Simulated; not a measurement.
Input file for the program: R-wB97M-V/def2-TZVPPD on CH2O (SMILES C=O). Files ending in .json are basis or fitting sets from the Basis Set Exchange.

Input:
```yaml
crystal:
  periodic: [false, false, false]
  atoms:
    - {symbol: C, position_ang: [0.31994435, 0.05486482, 3.72837051]}
    - {symbol: O, position_ang: [-0.84705071, -0.07755054, 3.47485930]}
    - {symbol: H, position_ang: [1.08331487, 0.13731841, 2.93258902]}
    - {symbol: H, position_ang: [0.68544865, 0.10057601, 4.77070893]}
basis:
  gaussian:
    orbitals: def2-TZVPPD.json
hamiltonian:
  xc: {name: wB97M-V}
scf: {lower_state_search: off}
```

The head of its log:

```
WARN dft: RAYON_NUM_THREADS=1 ignored (pool sized by the plan → 1); use --threads N
Functional definition: wB97M-V
these checks for a lower state are left out or cut short: stability, starts, cluster_reference, orbital_swaps, neighbouring_geometries, increment
integrals: 0.03 GiB planned
476 factors; their error is unknown
integrals: 0.06 GiB planned
151 factors; integrals over basis functions are off by at most 2.8e-5 eV
mean field: 0.34 GiB planned
mean field evaluation 1: about -3113.3310 eV, gradient 3.9e1 eV
mean field evaluation 2: about -3111.3954 eV, gradient 5.4e1 eV
```

Q: Predict the final total energy.

A: -114.5096 hartree.
